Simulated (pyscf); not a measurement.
Thermochemistry of product channels of HO–Hf(OH)(OH)–O–GeH₃ + HF on the singlet surface, in kcal/mol, from ωB97M-D3(BJ)/def2-TZVP energies (ideal gas, 1 atm, RRHO with modes under 100 cm⁻¹ raised to 100, one conformer, R ln 2 for chiral ones without a mode under 150 cm⁻¹). Single points on ωB97X-D3(BJ)/def2-SVP structures (PySCF, gas phase).

```tsv
products	ΔE	ΔH(298 K)	ΔG(298 K)	ΔG(600 K)
HO–Hf(OH)(OH)–F + HO–GeH₃	…	-9.0	-10.0	…
HO–Hf(OH)(OH)–OH + F–GeH₃	-3.9	-4.1	-4.3	-4.4
```

Problem. What belongs in the gaps?

Solution. 
- HO–Hf(OH)(OH)–F + HO–GeH₃, ΔE: -9.2
- HO–Hf(OH)(OH)–F + HO–GeH₃, ΔG(600 K): -10.7

These are energies of the channels, which say nothing of barriers. Elements up to Kr have no core potential and no relativistic terms here. Elements past Kr carry the def2 core potentials, without spin-orbit coupling.
